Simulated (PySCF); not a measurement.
# BH3F− (SMILES [BH3-]F): CISD/STO-6G

Aim: the energy change on altering one bond length of BH3F− at CISD/STO-6G, from 2 runs. 

Program for the calculation: PySCF 2.14.0.

11 further runs of the same task are left out: 3 that didn't finish, 8 set aside as unsound or not needed.

### 1 The structure to begin with

BH3F−: 5 atoms, total charge -1, spin state singlet. SMILES: `[BH3-]F`. The shape is that of a GFN2-xTB optimisation.

Bond lengths: B1–F2 1.447 Å, B1–H3 1.227 Å, B1–H4 1.228 Å, B1–H5 1.228 Å. Angles: F2–B1–H3 108.4°, F2–B1–H4 108.4°, F2–B1–H5 108.4°, H3–B1–H4 110.7°, H3–B1–H5 110.5°, H4–B1–H5 110.5°.

### 2 The energy at CISD/STO-6G

The input, job.py:

```python
from pyscf import gto, scf, ci

mol = gto.M(
    atom=[
    ('B', (-0.035750, 0.029280, -0.033890)),
    ('F', (0.855550, -0.717910, 0.826970)),
    ('H', (-1.067340, 0.264210, 0.588100)),
    ('H', (-0.274560, -0.651290, -1.027540)),
    ('H', (0.522090, 1.075700, -0.353640)),
],
    verbose=3,
    basis='sto-6g',
    max_memory=1860,
    spin=0,
    charge=-1,
)

mf = scf.RHF(mol)
mf.conv_tol = 1e-10
mf.kernel()
if not mf.converged:
    mf = mf.newton().run(mf.mo_coeff, mf.mo_occ)

cisd = ci.CISD(mf, frozen=2)
cisd.kernel()
e_final = cisd.e_tot
print('Final energy', e_final)
```

Started as:

```sh
OMP_NUM_THREADS=1 python job.py
```

Standard output:

```text
converged SCF energy = -125.235840743148
E(RCISD) = -125.3090248527714  E_corr = -0.07318410962379961
Final energy -125.30902485277137
```

Wall time 0.78 s (1 thread of Arm Neoverse V1, shared host); peak memory 0.1 GiB.

### 3 The distorted shape, same level

The input, run.py:

```python
from pyscf import gto, scf, ci

mol = gto.M(
    atom='''
B       -0.147312      -0.179993       0.030057
F        0.743988      -0.927183       0.890917
H       -1.178902       0.054937       0.652047
H       -0.386122      -0.860563      -0.963593
H        0.522090       1.075700      -0.353640
''',
    verbose=3,
    max_memory=1860,
    charge=-1,
    spin=0,
    basis='sto-6g',
)

calc0 = scf.RHF(mol)
calc0.conv_tol = 1e-10
calc0.kernel()
if not calc0.converged:
    calc0 = calc0.newton().run(calc0.mo_coeff, calc0.mo_occ)

cisd = ci.CISD(calc0, frozen=2)
cisd.kernel()
energy = cisd.e_tot
print('E(%s) = %.9f' % ('CISD', energy))
```

Started as:

```sh
OMP_NUM_THREADS=1 python run.py
```

Standard output:

```text
converged SCF energy = -125.205524853535
E(RCISD) = -125.286199139943  E_corr = -0.08067428640835095
E(CISD) = -125.286199140
```

Wall time 0.81 s (1 thread of Arm Neoverse V1, shared host); peak memory 0.1 GiB.

### 4 Summary of results

Level: CISD/STO-6G, 2 core orbitals frozen.

| quantity | value |
| --- | --- |
| first shape: total energy | -125.30902 Eh |
| first shape: HOMO energy (Hartree–Fock orbitals) | -1.05 eV |
| first shape: LUMO energy (Hartree–Fock orbitals) | 26.30 eV |
| first shape: HOMO–LUMO gap (to an unbound level, set by the basis) | 27.35 eV |
| first shape: correlation energy (2 core orbitals frozen) | -73.2 mEh |
| distorted shape: total energy | -125.28620 Eh |
| distorted shape: HOMO energy (Hartree–Fock orbitals) | -0.69 eV |
| distorted shape: LUMO energy (Hartree–Fock orbitals) | 23.40 eV |
| distorted shape: HOMO–LUMO gap (to an unbound level, set by the basis) | 24.08 eV |
| distorted shape: correlation energy (2 core orbitals frozen) | -80.7 mEh |
| energy change with the B1–H5 bond stretched from 1.228 to 1.474 Å | 0.621 eV |

What this shows: With the B1–H5 bond stretched from 1.228 to 1.474 Å the energy rises by 0.62 eV (14.3 kcal/mol). The first shape isn't relaxed at this level, so the change isn't measured from a minimum. The minimal basis adds a large error of its own. Mulliken charges (first shape) of the mean-field density run from -0.37 on F2 to +0.07 on B1. Mulliken charges (distorted shape) of the mean-field density run from -0.36 on F2 to +0.11 on B1; they depend strongly on the basis.
